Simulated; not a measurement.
Input:
A basis named .json is the Basis Set Exchange file of that set.

Input:
```yaml
crystal:
  periodic: [false, false, false]
  atoms:
    - {symbol: O, position_ang: [-0.00000000, -0.00000000, -1.69736936]}
    - {symbol: C, position_ang: [-0.00000000, -0.00000000, -0.56804329]}
    - {symbol: S, position_ang: [0.00000000, 0.00000000, 1.06170091]}
basis:
  gaussian:
    orbitals: aug-cc-pV_D+d_Z.json
total_charge: 1
magnetization: {spin_polarized: true, initial_magnetization: 1}
correlation: {method: ccsd_t, electrons: outside_noble_gas}
output: {forces: true}
```

What final total energy does it print?

-510.39016 Eh (CCSD(T)/aug-cc-pV(D+d)Z). The basis has 78 functions.
